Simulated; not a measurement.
The input, for the program:

```yaml
crystal:
  periodic: [false, false, false]
  atoms:
    - {symbol: Ga, position_ang: [0.000000, -0.114925, 1.447940]}
    - {symbol: Ga, position_ang: [0.000000, 0.188930, -0.883077]}
    - {symbol: O, position_ang: [0.000000, -0.378661, -2.628750]}
    - {symbol: H, position_ang: [0.000000, 0.891466, 2.653442]}
basis:
  gaussian: {orbitals: cc-pVDZ}
magnetization: {spin_polarized: true, initial_magnetization: 3}
correlation: {method: ccsd_t, electrons: outside_noble_gas}
output: {forces: true}
```

```sh
$ dft run in.yaml --threads 1 --pin off --events-out ev --progress --plain --max-ram 2393MiB
```

Log:

```
817 factors; integrals over basis functions are off by at most 8.2e-4 eV
mean field evaluation 1: about -106709.1986 eV, gradient 3.0e1 eV
mean field evaluation 2: about -106709.2084 eV, gradient 3.0e1 eV
mean field evaluation 4: about -106715.6796 eV, gradient 5.5e0 eV
mean field evaluation 8: about -106716.8042 eV, gradient 1.5e0 eV
mean field evaluation 16: about -106717.7433 eV, gradient 6.3e-4 eV
mean field evaluation 32: about -106717.7825 eV, gradient 7.7e-3 eV
mean field evaluation 64: about -106717.7432 eV, gradient 5.7e-2 eV
mean field evaluation 96: about -106717.7642 eV, gradient 1.0e-1 eV
mean field evaluation 128: about -106717.7433 eV, gradient 4.3e-4 eV
mean field evaluation 160: about -106714.7437 eV, gradient 4.0e0 eV
...
mean field -106717.78252229 eV, -3921.8061717831 hartree, gradient 2.6e-6 eV, S^2 3.797111; 20 other end points of the search recorded, 0 dependent functions left out
determinant -106717.78252229 eV, -3921.8061717831 hartree, with singles and doubles -106724.96162884 eV, -3922.0699990825 hartree
determinant -106717.74327217 eV, -3921.8047293678 hartree, with singles and doubles -106724.91472247 eV, -3922.0682753052 hartree
determinant -106716.41418910 eV, -3921.7558864659 hartree, with singles and doubles -106723.37769815 eV, -3922.0117907036 hartree
determinant -106716.21908791 eV, -3921.7487166293 hartree, with singles and doubles -106723.16635214 eV, -3922.0040238810 hartree
determinant -106715.31331459 eV, -3921.7154300739 hartree, with singles and doubles -106722.64446561 eV, -3921.9848449046 hartree
determinant -106715.23527919 eV, -3921.7125623259 hartree, with singles and doubles -106722.54363664 eV, -3921.9811395084 hartree
determinant -106714.51092533 eV, -3921.6859428122 hartree, with singles and doubles -106721.98221626 eV, -3921.9605076900 hartree
determinant -106714.39155316 eV, -3921.6815559659 hartree, with singles and doubles -106721.84678120 eV, -3921.9555305431 hartree
determinant -106714.29906429 eV, -3921.6781570628 hartree, with singles and doubles -106721.74975431 eV, -3921.9519648708 hartree
determinant -106717.78252229 eV, -3921.8061717831 hartree, with singles and doubles -106724.96416984 eV, -3922.0700924626 hartree
determinant -106717.74327217 eV, -3921.8047293678 hartree, with singles and doubles -106724.91703104 eV, -3922.0683601439 hartree
29 core orbitals not correlated, not the lowest: weight in the atoms' cores, before any rotation towards them, 0.878 or more for the frozen orbitals, at most 0.205 for the correlated occupied ones
reference -106717.78252229 eV, -3921.8061717831 hartree; 8, 5 occupied and 36, 39 virtual orbitals, 817 factors
second order -6.26327940 eV of doubles, -0.00000000 eV of singles
...
cycle   3  -7.18165566 eV  change   -2.3e-6 eV  update   2.5e-6
cycle   4  -7.18165454 eV  change    1.1e-6 eV  update   7.3e-7
cycle   5  -7.18165346 eV  change    1.1e-6 eV  update   4.6e-7
cycle   6  -7.18165372 eV  change   -2.7e-7 eV  update   2.0e-7
cycle   7  -7.18165391 eV  change   -1.9e-7 eV  update   1.2e-7
cycle   8  -7.18165392 eV  change   -1.0e-8 eV  update   6.1e-8
cycle   9  -7.18165391 eV  change    1.4e-8 eV  update   3.9e-8
cycle  10  -7.18165390 eV  change    7.0e-9 eV  update   2.7e-8
cycle  11  -7.18165389 eV  change    4.8e-9 eV  update   2.1e-8
cycle  12  -7.18165390 eV  change   -5.2e-9 eV  update   1.7e-8
perturbative correction -0.20495273 eV, -0.0075318738 hartree
the calculation of the forces begins
the multipliers restart with 30 DIIS vectors
Total energy: -106725.16912892 eV, -3922.0776245698 hartree
Atom 0 at     0.000000    -0.114925     1.447940 Å, force    -0.000000    -0.227529     0.372822 eV/Å
Atom 1 at     0.000000     0.188930    -0.883077 Å, force     0.000000     0.257352     0.126314 eV/Å
Atom 2 at     0.000000    -0.378661    -2.628750 Å, force     0.000000    -0.195046    -0.675816 eV/Å
Atom 3 at     0.000000     0.891466     2.653442 Å, force     0.000000     0.165223     0.176680 eV/Å
Dipole moment:     0.000000     0.062326     0.135024 e Å
```

Forces (eV/Å):
```
Ga   0.000 -0.228  0.373
Ga   0.000  0.257  0.126
O    0.000 -0.195 -0.676
H    0.000  0.165  0.177
```

Ran on 1 thread of Arm Neoverse V1, shared host: 2 min wall, 0.29 GiB peak host memory.
